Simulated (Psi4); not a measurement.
# B2PLYP/cc-pVDZ (density fitting for correlation) run of C3H8O2 (2-methoxyethanol)

Aim: the energy change on altering one bond length of C3H8O2 (2-methoxyethanol) at B2PLYP/cc-pVDZ (density fitting for correlation), from 2 runs. 

The results are computed with Psi4 1.11.

## (1) The molecule

C3H8O2: 13 atoms, total charge 0, spin state singlet. As SMILES, `COCCO`. The shape is that of a PBE0-D4/def2-TZVP optimisation. This is one conformer, not always the lowest.

Bond lengths: C1–O2 1.401 Å, O2–C3 1.407 Å, C3–C4 1.507 Å, C4–O5 1.407 Å, C1–H6 1.099 Å, C1–H7 1.090 Å, C1–H8 1.099 Å, C3–H9 1.100 Å, C3–H10 1.101 Å, C4–H11 1.093 Å, C4–H12 1.099 Å, O5–H13 0.963 Å. Some angles: C1–O2–C3 112.9°, O2–C3–C4 107.4°, C3–C4–O5 111.7°, O2–C1–H6 111.4°, O2–C1–H7 107.7°, O2–C1–H8 111.4°, O2–C3–H9 110.1°, O2–C3–H10 110.7°, C4–C3–H9 110.0°, C4–C3–H10 110.5°.

## (2) A single-point energy at B2PLYP/cc-pVDZ (density fitting for correlation)

File c3h8o2.xyz:

```xyz
13
C3H8O2
C      1.859870     0.301110     0.541420
O      0.471410     0.165640     0.667320
C     -0.129670    -0.401870    -0.471200
C     -1.621250    -0.366770    -0.257380
O     -2.094040     0.949470    -0.106230
H      2.347060    -0.673870     0.403880
H      2.232680     0.755230     1.459700
H      2.125030     0.943970    -0.309000
H      0.135050     0.179330    -1.367270
H      0.213720    -1.437560    -0.617840
H     -2.126230    -0.795040    -1.126450
H     -1.873050    -0.981630     0.618320
H     -1.540560     1.362010     0.564740
```

File run_ase.py:

```python
import numpy as np
from ase.calculators.psi4 import Psi4
from ase.io import read

mol = read('c3h8o2.xyz')
calc = Psi4(atoms=mol, method='b2plyp', basis='cc-pVDZ', memory='2200MB', num_threads=1, charge=0, multiplicity=1, label='psi4-calc')
calc.psi4.set_options({'puream': True, 'e_convergence': 1e-09, 'd_convergence': 1e-08, 'scf_type': 'pk', 'dft_radial_points': 99, 'dft_spherical_points': 590, 'num_frozen_docc': 5})
mol.calc = calc

print(f'energy: {mol.get_potential_energy():.6f} eV')
```

Command:

```
$ python run_ase.py
```

psi4-calc.dat:

```text
[...]
  Running in c1 symmetry.
[...]
  Nuclear repulsion =  194.033871838008366
[...]
  Multiplicity = 1
[...]
  Nalpha       = 21
  Nbeta        = 21
[...]
    Number of basis functions: 110
[...]
   @RKS iter   1:  -268.85553783051540   -5.06170e-01   5.42254e-03 DIIS/ADIIS
[...]
   @RKS iter  11:  -269.02972703367345   -1.02887e-11   5.40084e-09 DIIS
[...]
    Orbital Energies [Eh]
    ---------------------
    Doubly Occupied:
       1A    -19.740636     2A    -19.717646     3A    -10.672737
       4A    -10.669639     5A    -10.663585     6A     -1.193252
       7A     -1.150613     8A     -0.865741     9A     -0.777531
      10A     -0.701498    11A     -0.588761    12A     -0.568332
      13A     -0.560469    14A     -0.524702    15A     -0.481556
      16A     -0.480023    17A     -0.444457    18A     -0.398873
      19A     -0.389617    20A     -0.333940    21A     -0.332994
[...]
  @RKS Final Energy:  -269.02972703367345
   => Energetics <=
    Nuclear Repulsion Energy =            194.0338718380083662
    One-Electron Energy =                -751.0421095296604790
    Two-Electron Energy =                 305.4646628501473060
    DFT Exchange-Correlation Energy =     -17.4861521921686389
    Empirical Dispersion Energy =           0.0000000000000000
    VV10 Nonlocal Energy =                  0.0000000000000000
    Total Energy =                       -269.0297270336733959
[...]
 Multipole Moments:
 ------------------------------------------------------------------------------------
     Multipole            Electronic (a.u.)      Nuclear  (a.u.)        Total (a.u.)
 ------------------------------------------------------------------------------------
 L = 1.  Multiply by 2.5417464519 to convert [e a0] to [Debye]
 Dipole X            :         -2.8639900            3.6941913            0.8302014
 Dipole Y            :          1.3899094           -1.7444300           -0.3545206
 Dipole Z            :          0.9137752           -0.9750171           -0.0612419
 Magnitude           :                                                    0.9048037
[...]
```

On the terminal:

```text
energy: -7327.787774 eV
```

It took 65 s on 1 thread of Intel Xeon Platinum 8259CL at 2.50GHz (Skylake/Cascade Lake), shared host; peak memory 0.97 GiB.

## (3) The distorted shape, same level

File calc.dat:

```
memory 2.2 GB

molecule molecule1 {
  0 1
  C      1.583131     0.094841     0.205937
  O      0.194671    -0.040629     0.331837
  C     -0.406409    -0.608139    -0.806683
  C     -1.897989    -0.573039    -0.592863
  O     -2.370779     0.743201    -0.441713
  H      2.070321    -0.880139     0.068397
  H      1.955941     0.548961     1.124217
  H      1.848291     0.737701    -0.644483
  H     -0.141689    -0.026939    -1.702753
  H     -0.063019    -1.643829    -0.953323
  H     -2.402969    -1.001309    -1.461933
  H     -2.149789    -1.187899     0.282837
  H     -1.540560     1.362010     0.564740
  units angstrom
  symmetry c1
}

set globals {
  puream true
  e_convergence 1e-09
  d_convergence 1e-08
  scf_type pk
  dft_radial_points 99
  dft_spherical_points 590
  num_frozen_docc 5
}

energy_value, wavefunction = energy('b2plyp/cc-pVDZ', return_wfn=True)
print_variables()
```

Command:

```
$ psi4 calc.dat calc.out -n 1
```

calc.out:

```text
[...]
  Running in c1 symmetry.
[...]
  Nuclear repulsion =  192.298314580776633
[...]
  Multiplicity = 1
[...]
  Nalpha       = 21
  Nbeta        = 21
[...]
    Number of basis functions: 110
[...]
   @RKS iter   1:  -268.71838196102442   -6.18332e-01   5.74183e-03 ADIIS/DIIS
[...]
   @RKS iter  13:  -268.93848745535723   -1.31308e-11   8.49968e-09 DIIS
[...]
    Orbital Energies [Eh]
    ---------------------
    Doubly Occupied:
       1A    -19.743661     2A    -19.738013     3A    -10.674515
       4A    -10.669354     5A    -10.661013     6A     -1.193280
       7A     -1.103671     8A     -0.858966     9A     -0.772072
      10A     -0.687754    11A     -0.575679    12A     -0.567760
      13A     -0.545347    14A     -0.508239    15A     -0.474533
      16A     -0.462150    17A     -0.441902    18A     -0.400189
      19A     -0.360815    20A     -0.333602    21A     -0.322595
[...]
  @RKS Final Energy:  -268.93848745535723
   => Energetics <=
    Nuclear Repulsion Energy =            192.2983145807766334
    One-Electron Energy =                -747.7598987953266487
    Two-Electron Energy =                 303.9387904540852787
    DFT Exchange-Correlation Energy =     -17.4156936948924432
    Empirical Dispersion Energy =           0.0000000000000000
    VV10 Nonlocal Energy =                  0.0000000000000000
    Total Energy =                       -268.9384874553572331
[...]
 Multipole Moments:
 ------------------------------------------------------------------------------------
     Multipole            Electronic (a.u.)      Nuclear  (a.u.)        Total (a.u.)
 ------------------------------------------------------------------------------------
 L = 1.  Multiply by 2.5417464519 to convert [e a0] to [Debye]
 Dipole X            :         -2.9893344            3.9260869            0.9367525
 Dipole Y            :          1.2215148           -1.5715853           -0.3500705
 Dipole Z            :          0.6912807           -0.6938966           -0.0026159
 Magnitude           :                                                    1.0000307
[...]
```

Wall time 63 s (1 thread of Intel Xeon Platinum 8259CL at 2.50GHz (Skylake/Cascade Lake), shared host); peak memory 0.95 GiB.

## (4) Results

At B2PLYP/cc-pVDZ (density fitting for correlation), 5 core orbitals frozen:

| quantity | value |
| --- | --- |
| first shape: total energy | -269.29124 Eh |
| first shape: HOMO energy (SCF part's orbitals) | -9.06 eV |
| first shape: LUMO energy (SCF part's orbitals) | 2.97 eV |
| first shape: HOMO–LUMO gap (SCF part's orbitals) | 12.03 eV |
| distorted shape: total energy | -269.20967 Eh |
| distorted shape: HOMO energy (SCF part's orbitals) | -8.78 eV |
| distorted shape: LUMO energy (SCF part's orbitals) | 0.64 eV |
| distorted shape: HOMO–LUMO gap (SCF part's orbitals) | 9.42 eV |
| energy change with the O5–H13 bond stretched from 0.963 to 1.444 Å | 2.220 eV |

In words: With the O5–H13 bond stretched from 0.963 to 1.444 Å the energy rises by 2.22 eV (51 kcal/mol). The first shape isn't relaxed at this level, so the change isn't measured from a minimum.
